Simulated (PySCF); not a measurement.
## From wB97X-D/pcSseg-2 to KT3/pcSseg-2: the HOMO energy of 7 molecules

PySCF (NMR shieldings with GIAOs, density fitting), isolated neutral molecules in closed-shell states, PBE0-D3(BJ)/def2-TZVP geometries kept fixed through all settings. wB97X-D: range-separated exact exchange; KT3: no exact exchange.

HOMO energy (eV):

| molecule | wB97X-D/pcSseg-2 | KT3/pcSseg-2 |
| --- | --- | --- |
| CCC(=O)NC | -9.18 | -5.82 |
| CC(=O)N(C)C | -8.77 | -5.71 |
| CCN(C)C=O | -8.94 | -5.93 |
| C1COCCN1 | -8.10 | -4.99 |
| CC(C)C(N)=O | -9.17 | -5.83 |
| CCCC(N)=O | -9.25 | -5.87 |
| CCNC(C)=O | -9.10 | ? |

**Question.** Predict the missing value of `CCNC(C)=O` from the other molecules.

**Answer.** The functional change moves the other 6 molecules by +3.21 eV on average (standard deviation 0.17), which puts `CCNC(C)=O` at -9.10 + 3.21 = -5.89 eV. A straight line through the pairs, y = 0.755x + 1.03, gives -5.84 eV. The run gave -5.76 eV: the mean change misses by 0.13, the line by 0.08 eV.

**Question.** Which of the two rules would one have trusted beforehand?

**Answer.** Leaving out each listed molecule in turn and predicting it from the rest, the mean change misses by 0.180 eV on average and the line by 0.230; so the mean change, and for `CCNC(C)=O` it wasn't the closer one.

**Question.** Is the change the same for all, and does it alter the order of the molecules?

**Answer.** Among the 6 molecules with both values given it runs from +3.01 eV for `CCN(C)C=O` to +3.38 eV for `CCCC(N)=O`; `CCNC(C)=O` moves by +3.34 eV, inside this range. The change is of one sign for all of them. Of the 15 pairs among the 6, 4 change order, the widest-spaced at wB97X-D/pcSseg-2 being `CCN(C)C=O` and `CCCC(N)=O`, 0.31 eV apart there.

Neither level serves as a reference here, and other classes of molecule may behave otherwise.

Wall-clock times with 15 atoms in the input: wB97X-D/pcSseg-2 NMR shielding (7 runs), 39 to 66 s each; KT3/pcSseg-2 NMR shielding (7 runs), 48 to 80 s each. They ran on one thread of various AMD EPYC and Arm Neoverse processors. This isn't a like-for-like benchmark. The hosts were shared with other jobs.
